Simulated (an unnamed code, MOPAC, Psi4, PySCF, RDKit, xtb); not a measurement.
Dimer: C2H2 (SMILES C#C) (first 4 atoms) with C2H2 (SMILES C#C); geometry from B3LYP-D3(BJ)/def2-TZVP, rigid monomers moved along the line of their centres of mass till C2···H7 is 3.13 Å.
(charge 0, multiplicity 1):
```xyz
8

C      0.73750    -0.13074    -0.66725
C     -0.43466     0.09780    -0.75003
H      1.77856    -0.33369    -0.59543
H     -1.47549     0.30065    -0.82533
C     -0.13813     0.01409     3.42186
C     -0.22311     0.02264     4.61632
H     -0.06276     0.00637     2.35935
H     -0.29845     0.02992     5.67619
```

```json
[
 {"level": "UFF", "interaction energy (kcal/mol)": "-0.45", "minus MP2/CBS(aug-cc-pVDZ, aug-cc-pVTZ) + ΔCCSD(T)/aug-cc-pVDZ": "0.79"},
 {"level": "PM6", "interaction energy (kcal/mol)": "-0.30", "minus MP2/CBS(aug-cc-pVDZ, aug-cc-pVTZ) + ΔCCSD(T)/aug-cc-pVDZ": "0.95"},
 {"level": "GFN1-xTB", "interaction energy (kcal/mol)": "-0.51", "minus MP2/CBS(aug-cc-pVDZ, aug-cc-pVTZ) + ΔCCSD(T)/aug-cc-pVDZ": "0.73"},
 {"level": "GFN2-xTB", "interaction energy (kcal/mol)": "-1.13", "minus MP2/CBS(aug-cc-pVDZ, aug-cc-pVTZ) + ΔCCSD(T)/aug-cc-pVDZ": "0.11"},
 {"level": "PBE/def2-TZVPPD", "interaction energy (kcal/mol)": "-1.05", "minus MP2/CBS(aug-cc-pVDZ, aug-cc-pVTZ) + ΔCCSD(T)/aug-cc-pVDZ": "0.19"},
 {"level": "PBE-D4/def2-TZVPPD", "interaction energy (kcal/mol)": "-1.45", "minus MP2/CBS(aug-cc-pVDZ, aug-cc-pVTZ) + ΔCCSD(T)/aug-cc-pVDZ": "-0.21"},
 {"level": "r2SCAN-D3(BJ)/def2-TZVPPD", "interaction energy (kcal/mol)": "-1.24", "minus MP2/CBS(aug-cc-pVDZ, aug-cc-pVTZ) + ΔCCSD(T)/aug-cc-pVDZ": "0.00"},
 {"level": "r2SCAN-D4/def2-TZVPPD", "interaction energy (kcal/mol)": "-1.21", "minus MP2/CBS(aug-cc-pVDZ, aug-cc-pVTZ) + ΔCCSD(T)/aug-cc-pVDZ": "0.03"},
 {"level": "B3LYP/6-31G* (no counterpoise)", "interaction energy (kcal/mol)": "-1.42", "minus MP2/CBS(aug-cc-pVDZ, aug-cc-pVTZ) + ΔCCSD(T)/aug-cc-pVDZ": "-0.18"},
 {"level": "B3LYP-D4/def2-TZVPPD", "interaction energy (kcal/mol)": "-1.26", "minus MP2/CBS(aug-cc-pVDZ, aug-cc-pVTZ) + ΔCCSD(T)/aug-cc-pVDZ": "-0.01"},
 {"level": "M06-2X/6-31G* (no counterpoise)", "interaction energy (kcal/mol)": "-1.58", "minus MP2/CBS(aug-cc-pVDZ, aug-cc-pVTZ) + ΔCCSD(T)/aug-cc-pVDZ": "-0.34"},
 {"level": "wB97X-V/def2-TZVPPD", "interaction energy (kcal/mol)": "-1.28", "minus MP2/CBS(aug-cc-pVDZ, aug-cc-pVTZ) + ΔCCSD(T)/aug-cc-pVDZ": "-0.04"},
 {"level": "MP2/6-31G* (no counterpoise)", "interaction energy (kcal/mol)": "-1.65", "minus MP2/CBS(aug-cc-pVDZ, aug-cc-pVTZ) + ΔCCSD(T)/aug-cc-pVDZ": "-0.41"},
 {"level": "MP2/aug-cc-pVTZ", "interaction energy (kcal/mol)": "-1.27", "minus MP2/CBS(aug-cc-pVDZ, aug-cc-pVTZ) + ΔCCSD(T)/aug-cc-pVDZ": "-0.03"},
 {"level": "MP2/CBS(aug-cc-pVDZ, aug-cc-pVTZ)", "interaction energy (kcal/mol)": "-1.31", "minus MP2/CBS(aug-cc-pVDZ, aug-cc-pVTZ) + ΔCCSD(T)/aug-cc-pVDZ": "-0.06"},
 {"level": "SCS-MP2/aug-cc-pVDZ", "interaction energy (kcal/mol)": "-1.01", "minus MP2/CBS(aug-cc-pVDZ, aug-cc-pVTZ) + ΔCCSD(T)/aug-cc-pVDZ": "0.24"},
 {"level": "SCS-MP2/aug-cc-pVTZ", "interaction energy (kcal/mol)": "-1.09", "minus MP2/CBS(aug-cc-pVDZ, aug-cc-pVTZ) + ΔCCSD(T)/aug-cc-pVDZ": "0.15"},
 {"level": "CCSD/aug-cc-pVDZ", "interaction energy (kcal/mol)": "-1.03", "minus MP2/CBS(aug-cc-pVDZ, aug-cc-pVTZ) + ΔCCSD(T)/aug-cc-pVDZ": "0.21"},
 {"level": "MP2/CBS(aug-cc-pVDZ, aug-cc-pVTZ) + ΔCCSD(T)/aug-cc-pVDZ", "interaction energy (kcal/mol)": "-1.24", "minus MP2/CBS(aug-cc-pVDZ, aug-cc-pVTZ) + ΔCCSD(T)/aug-cc-pVDZ": "0.00"},
 {"level": "SAPT0/jun-cc-pV(D+d)Z", "interaction energy (kcal/mol)": "-1.24", "minus MP2/CBS(aug-cc-pVDZ, aug-cc-pVTZ) + ΔCCSD(T)/aug-cc-pVDZ": "0.00"}
]
```

 The comparison column counts from a level with limits of its own.

The rows run from -1.65 (MP2/6-31G* (no counterpoise)) to -0.30 kcal/mol (PM6). The dispersion term adds -0.40 in PBE-D4.

Monomers are frozen at their geometry in the pair; levels with a basis set take the counterpoise correction. Rows marked so take none. RDKit's UFF carries no charges.

Cores are frozen in the correlated methods. CBS(a, b) extrapolates the correlation energy as X⁻³ and adds the Hartree–Fock energy of set b. Rows in 6-31G* carry no dispersion term and start afresh at each structure (6-31G* with six Cartesian d functions). MP2/6-31G* freezes PySCF's default core. The state reached by PM6 isn't checked.

The values were computed with the unnamed code (Gaussian basis) for Hartree–Fock, density functionals and correlated methods; MOPAC for PM6 (differences of heats of formation); Psi4 for SAPT; PySCF for 6-31G* rows, the dispersion terms; RDKit for the force fields; xtb for the GFN methods. Values without a source in brackets are computed.

The unnamed code is a program for electronic structure.
